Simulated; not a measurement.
A run for the program: FCI/cc-pV(D+d)Z on AlH3 (SMILES [AlH3]), a point of a bond scan (R = 1.422 Å). Files ending in .json are basis or fitting sets from the Basis Set Exchange.

Input:
```yaml
crystal:
  periodic: [false, false, false]
  atoms:
    - {symbol: Al, position_ang: [0.00000000, 0.00000000, -0.00000000]}
    - {symbol: H, position_ang: [1.41601367, -0.13153581, -0.00141862]}
    - {symbol: H, position_ang: [-0.91324451, -1.28948502, 0.00099481]}
    - {symbol: H, position_ang: [-0.66010401, 1.43563592, 0.00058143]}
basis:
  gaussian:
    orbitals: cc-pV_D+d_Z.json
magnetization: {spin_polarized: false}
correlation: {method: fci, electrons: outside_noble_gas}
```

It printed:

```
WARN dft: RAYON_NUM_THREADS=2 ignored (pool sized by the plan → 2); use --threads N
Functional definition: HF
integrals: 0.01 GiB planned
715 factors; integrals over basis functions are off by at most 2.3e-7 eV
mean field: 0.08 GiB planned
mean field evaluation 1: about -6629.0825 eV, gradient 8.4e0 eV
mean field evaluation 2: about -6629.0829 eV, gradient 8.4e0 eV
mean field evaluation 4: about -6629.4653 eV, gradient 1.7e-1 eV
mean field evaluation 8: about -6629.4656 eV, gradient 6.5e-6 eV
mean field -6629.46557444 eV, -243.6283662476 hartree, gradient 6.5e-6 eV, S^2 0.000000; 0 other end points of the search recorded, 0 dependent functions left out
5 core orbitals not correlated
reference -6629.46557444 eV, -243.6283662476 hartree; 3, 3 occupied and 30, 30 virtual orbitals, 715 factors
configuration interaction: 2.40 GiB planned
state -6632.26141273 eV, -243.7311114096 hartree
Total energy: -6632.26141273 eV, -243.7311114096 hartree
```

Self-consistency was reached.

Cost: very roughly 18 core-seconds.
